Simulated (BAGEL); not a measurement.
# doublet HCl+: levels of theory compared

We compute a comparison of 6 runs (ROHF/6-31G*, UHF/6-31G*, ROHF/def2-TZVPPD, UHF/def2-TZVPPD, CASPT2(7,5)/def2-TZVPPD, NEVPT2(7,5)/def2-TZVPPD) of doublet HCl+. 

Program for the calculation: BAGEL 1.2.2.

8 further runs of the same task are left out: 8 set aside as unsound or not needed.

## Step 1: The system as given

The species is HCl+ (2 atoms), meant as a doublet with charge +1. SMILES of the parent species: `Cl`. Geometry: relaxed at PBE0-D4/def2-TZVP. That shape belongs to the parent species and isn't relaxed for this state.

Bond lengths: Cl1–H2 1.279 Å.

## Step 2: A single-point energy at ROHF/6-31G(d) (density fitting with qzvpp-jkfit, spherical functions) (run 1)

Contents of input.json:

```json
{ "bagel": [

{
  "title": "molecule",
  "basis": "6-31gs.json",
  "df_basis": "qzvpp-jkfit",
  "angstrom": true,
  "geometry": [
    { "atom": "Cl", "xyz": [    0.546000,   -0.178500,    0.280800 ] },
    { "atom": "H", "xyz": [   -0.546000,    0.178500,   -0.280800 ] }
  ]
},
{ "title": "rohf", "charge": 1, "nopen": 1 },
{ "title": "print", "file": "orbitals.molden", "orbitals": true }

]}
```

The basis set 6-31G* is read from a file made from the Basis Set Exchange's data (not shown).

On the command line:

```sh
$ BAGEL_NUM_THREADS=1 BAGEL input.json > input.out
```

Log:

```text
* using 1 threads per process

  ===============================================================
  ===============================================================

  *** Geometry ***

  { "atom" : "Cl", "xyz" : [      1.031790,     -0.337316,      0.530635 ] },
  { "atom" : "H", "xyz" : [     -1.031790,      0.337316,     -0.530635 ] },

  Number of auxiliary basis functions:      146

  Since a DF basis is specified, we compute 2- and 3-index integrals:
    o Being stored without compression. Storage requirement is 0.000 GB

  Number of basis functions:       20
  Number of electrons      :       18

    * METHOD: MOLECULE                             0.02

  *** Open-shell HF ***

  === Nuclear Repulsion ===
     7.0347769498

      * DIIS with orbital gradients will be used.

  === ROHF iteration (6-31gs.json) ===
      0       -459.59392169          0.04255565           0.00
      1       -459.62643417          0.00867913           0.00
      2       -459.62749105          0.00201830           0.00
      3       -459.62756219          0.00057114           0.00
      4       -459.62756898          0.00006084           0.00
      5       -459.62756881          0.00000691           0.00
      6       -459.62756883          0.00000133           0.00
      7       -459.62756884          0.00000029           0.00
      8       -459.62756884          0.00000006           0.00
      9       -459.62756884          0.00000001           0.00
    * SCF iteration converged.

    * S^2 (ROHF) is 0.7500

    * Permanent dipole moment:
           (    0.602926,    -0.197111,     0.310076) a.u.

    * METHOD: ROHF                                 0.04

    * METHOD: PRINT                                0.00

  ===============================================================
```

Run time: 0.2 s. Hardware: 1 thread of Arm Neoverse V2, shared host.

## Step 3: The energy at UHF/6-31G(d) (density fitting with qzvpp-jkfit, spherical functions) (run 2)

Contents of job.json:

```json
{ "bagel" : [

{
  "title" : "molecule",
  "basis" : "6-31gs.json",
  "df_basis" : "qzvpp-jkfit",
  "angstrom" : true,
  "geometry" : [
    { "atom" : "Cl", "xyz" : [       0.546000,      -0.178500,       0.280800 ] },
    { "atom" : "H", "xyz" : [      -0.546000,       0.178500,      -0.280800 ] }
  ]
},

{ "title" : "uhf", "charge" : 1, "nopen" : 1 },

{ "title" : "print", "file" : "orbitals.molden", "orbitals" : true }

]}
```

The basis set 6-31G* is read from a file made from the Basis Set Exchange's data (not shown).

On the command line:

```sh
$ BAGEL_NUM_THREADS=1 BAGEL job.json > job.out
```

Log:

```text
* using 1 threads per process

  ===============================================================
  ===============================================================

  *** Geometry ***

  { "atom" : "Cl", "xyz" : [      1.031790,     -0.337316,      0.530635 ] },
  { "atom" : "H", "xyz" : [     -1.031790,      0.337316,     -0.530635 ] },

  Number of auxiliary basis functions:      146

  Since a DF basis is specified, we compute 2- and 3-index integrals:
    o Being stored without compression. Storage requirement is 0.000 GB

  Number of basis functions:       20
  Number of electrons      :       18

    * METHOD: MOLECULE                             0.02

  *** Open-shell HF ***

  === Nuclear Repulsion ===
     7.0347769498

      * DIIS with orbital gradients will be used.

  === UHF iteration (6-31gs.json) ===
      0       -459.59392169          0.04255565           0.00
      1       -459.63029992          0.00866842           0.00
      2       -459.63195040          0.00206219           0.00
      3       -459.63213390          0.00059160           0.00
      4       -459.63215875          0.00006141           0.00
      5       -459.63216030          0.00001149           0.00
      6       -459.63216058          0.00000519           0.00
      7       -459.63216070          0.00000210           0.00
      8       -459.63216073          0.00000066           0.00
      9       -459.63216074          0.00000022           0.00
     10       -459.63216074          0.00000007           0.00
     11       -459.63216074          0.00000002           0.00
     12       -459.63216074          0.00000000           0.00
    * SCF iteration converged.

    * S^2 (UHF) is 0.7573

    * Permanent dipole moment:
           (    0.600971,    -0.196471,     0.309071) a.u.

    * METHOD: UHF                                  0.04

    * METHOD: PRINT                                0.00

  ===============================================================
```

Wall time 0.22 s (1 thread of Arm Neoverse V2, shared host).

Runs 3 to 5 aren't shown in full; the table further down has their settings and results.

## Step 4: A single-point energy at NEVPT2(7,5)/def2-TZVPPD (density fitting with qzvpp-jkfit) (run 6)

Contents of job.json:

```json
{ "bagel" : [

{
  "title" : "molecule",
  "basis" : "def2-tzvppd.json",
  "df_basis" : "qzvpp-jkfit",
  "angstrom" : "true",
  "geometry" : [
    { "atom" : "Cl", "xyz" : [    0.546000,   -0.178500,    0.280800 ] },
    { "atom" : "H", "xyz" : [   -0.546000,    0.178500,   -0.280800 ] }
  ]
},
{ "title" : "hf", "charge" : 2 },
{ "title" : "casscf", "nstate" : 1, "nact" : 5, "nclosed" : 5, "charge" : 1, "nspin" : 1, "maxiter" : 200, "natocc" : "true" },
{
  "title" : "nevpt2",
  "nstate" : 1,
  "nact" : 5,
  "nclosed" : 5,
  "charge" : 1,
  "nspin" : 1,
  "maxiter" : 200,
  "natocc" : "true",
  "ncore" : 5
},
{ "title" : "print", "file" : "orbitals.molden", "orbitals" : "true" }

]}
```

The basis set def2-TZVPPD is read from a file made from the Basis Set Exchange's data (not shown).

On the command line:

```sh
$ BAGEL_NUM_THREADS=1 BAGEL job.json > job.out
```

Log:

```text
* using 1 threads per process

  ===============================================================
  ===============================================================

  *** Geometry ***

  { "atom" : "Cl", "xyz" : [      1.031790,     -0.337316,      0.530635 ] },
  { "atom" : "H", "xyz" : [     -1.031790,      0.337316,     -0.530635 ] },

  Number of auxiliary basis functions:      146

  Since a DF basis is specified, we compute 2- and 3-index integrals:
    o Being stored without compression. Storage requirement is 0.005 GB

  Number of basis functions:       68
  Number of electrons      :       18

    * METHOD: MOLECULE                             0.02

  *** RHF ***

  === Nuclear Repulsion ===
     7.0347769498

      * DIIS with orbital gradients will be used.

  === RHF iteration (def2-tzvppd.json) ===
      0       -458.67704103          0.02071266           0.00
      1       -458.76588220          0.00350532           0.00
      2       -458.76833425          0.00084156           0.00
[... 6 lines of this table left out ...]
      9       -458.76849567          0.00000001           0.00
    * SCF iteration converged.

    * Permanent dipole moment:
           (    0.612791,    -0.200335,     0.315150) a.u.

    * METHOD: HF                                   0.08

  ---------------------------
      CASSCF calculation
  ---------------------------

    * nstate   :      1
    * nclosed  :      5
    * nact     :      5
    * nvirt    :     58
  === CASSCF iteration (def2-tzvppd.json) ===

    * Using the second-order algorithm

      0  0      -459.65754572     2.56e-02      0.00

      1  0      -459.68799663     1.40e-03      0.03
[... 61 lines of this table left out ...]
     32  0      -459.68958561     8.76e-09      0.03

    * Second-order optimization converged. *

     guess   0:   closed 111..                open ...1.

  === FCI iteration ===

      0  0      -459.66976241     2.39e-02      0.00
      1  0      -459.68948330     1.60e-03      0.00
      2  0      -459.68958428     1.78e-04      0.00
[... 5 lines of this table left out ...]
      8  0 *    -459.68958561     5.26e-11      0.00

     * ci vector, state   0, <S^2> = 0.7500
       222a.     0.9929042031
       22.a2     0.0960187886
       2a2ba     0.0527745885

    * METHOD: CASSCF                               0.99

    * freezing 5 orbitals

  === DF-NEVPT2 calculation ===

    * 3-index integral transformation done
    * assembly done

      NEVPT2 correlation energy:   -0.1404745727      0.01

          (+0)      0.0000000000
          (+0)'     0.0000000000
          (+1)      0.0000000000
          (+1)'     0.0000000000
          (+2)      0.0000000000
          (-1)      0.0000000000
          (-1)'    -0.0466179361
          (-2)     -0.0938566366

      NEVPT2 total energy:       -459.8300601844

    * METHOD: NEVPT2                               0.05

    * METHOD: PRINT                                0.01

  ===============================================================
```

Run time: 1.3 s. Hardware: 1 thread of Arm Neoverse V2, shared host.

## Step 5: Overview of the runs

```tsv
run	level	iteration cap	active rule	energy (Eh)	⟨S²⟩	wall time
1	ROHF/6-31G* (density fitting with qzvpp-jkfit, spherical functions)	–	–	-459.627569	0.750	0.2 s
2	UHF/6-31G* (density fitting with qzvpp-jkfit, spherical functions)	–	–	-459.632161	0.757	0.22 s
3	ROHF/def2-TZVPPD (density fitting with qzvpp-jkfit)	–	–	-459.670138	0.750	0.34 s
4	UHF/def2-TZVPPD (density fitting with qzvpp-jkfit)	–	–	-459.676425	0.762	0.34 s
5	CASPT2(7,5)/def2-TZVPPD (density fitting with qzvpp-jkfit)	200	valence	-459.847922	–	1.4 s
6	NEVPT2(7,5)/def2-TZVPPD (density fitting with qzvpp-jkfit)	200	valence	-459.830060	–	1.3 s
```

## Step 6: Summary of results

| quantity | value |
| --- | --- |
| run 6: total energy | -459.83006 Eh |

**Reading.** Below the UHF energy at the same shape and in the same basis (def2-TZVPPD): CASPT2(7,5) -171.5 mEh; NEVPT2(7,5) -153.6 mEh. All runs together took 3.8 s, the longest 1.4 s.
